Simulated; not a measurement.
Reaction: C2H3BO2 (ethynylboronic acid, SMILES C#CB(O)O) → H2BO2 (SMILES [B](O)O, doublet) + C2H (SMILES [C]#C, doublet) (the B-C bond breaks)
Each species at its own B3LYP-D3(BJ)/def2-TZVP minimum, one conformer.

Total energies in hartree. Open shells are spin-unrestricted; no spin-orbit coupling. Cores are frozen in correlated methods. No relativity. The UHF reference of C2H ([C]#C, doublet) is spin-contaminated (<S^2> up to 0.36 over the pure value in the sets run).

| species | HF/cc-pVTZ | CCSD(T)/cc-pVTZ | HF/cc-pVQZ | CCSD(T)/cc-pVQZ | CCSD(T)/cc-pVDZ | CCSDT(Q)/cc-pVDZ |
|---|---|---|---|---|---|---|
| 1: C2H3BO2 (ethynylboronic acid, SMILES C#CB(O)O) | -252.05516 | -252.97918 | -252.07373 | -253.05605 | -252.71920 | -252.72229 |
| 2: H2BO2 (SMILES O[B]O, doublet) | -175.68559 | -176.27020 | -175.69995 | -176.32621 | -176.08418 | -176.08598 |
| 3: C2H (SMILES [C]#C, doublet) | -76.17745 | -76.46716 | -76.18236 | -76.48720 | -76.39801 | -76.40053 |

Task: Work out the bond dissociation energy (enthalpy at 298 K, B3LYP-D3(BJ) rigid-rotor harmonic-oscillator terms) in kcal/mol: take Hartree-Fock from cc-pVQZ, extrapolate the CCSD(T) correlation energy as X^-3 (X = 3, 4), and add CCSDT(Q) - CCSD(T) in cc-pVDZ. The further terms named in the bracket sum to -0.00667 hartree. 1 hartree = 627.51 kcal/mol.

Result: 
Species 1: correlation (64·(-0.98232) - 27·(-0.92402))/37 = -1.02486; step -0.00309; E1 = -252.07373 + (-1.02486) + (-0.00309) = -253.10168
Species 2: correlation (64·(-0.62626) - 27·(-0.58461))/37 = -0.65665; step -0.00180; E2 = -175.69995 + (-0.65665) + (-0.00180) = -176.35840
Species 3: correlation (64·(-0.30484) - 27·(-0.28971))/37 = -0.31588; step -0.00252; E3 = -76.18236 + (-0.31588) + (-0.00252) = -76.50076
-1·E1 +1·E2 +1·E3 -0.00667 = 0.23585 hartree = 148.0 kcal/mol.
